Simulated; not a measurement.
Zinc-blende AlSb was calculated with PBE0 (plane waves, PAW).

Settings: plane-wave cutoff 520 eV, 8×8×8 k mesh, scalar-relativistic PAW data made under PBE.

Computed at the level's own relaxed cell.

Hill averages of the elastic tensor: K = 57.1 GPa, G = 33.1 GPa. Volume 29.299 Å³/atom, mean atomic mass 74.371 u.

Q: Work out the density, the sound velocities of a polycrystal and the elastic Debye temperature at this level.

A: ρ = 1.66054 × 74.371/29.299 = 4.215 g/cm³. v_l = √[(K + 4G/3)/ρ] = 4.901 km/s and v_t = √(G/ρ) = 2.802 km/s. The mean follows from 3/v_m³ = 1/v_l³ + 2/v_t³: v_m = 3.113 km/s. Θ_D = (ħ/k_B) v_m (6π²/V)^(1/3) = 76.38 K Å s/km × 3.113 × 1.2643 Å⁻¹ = 301 K, counting all atoms of the cell.
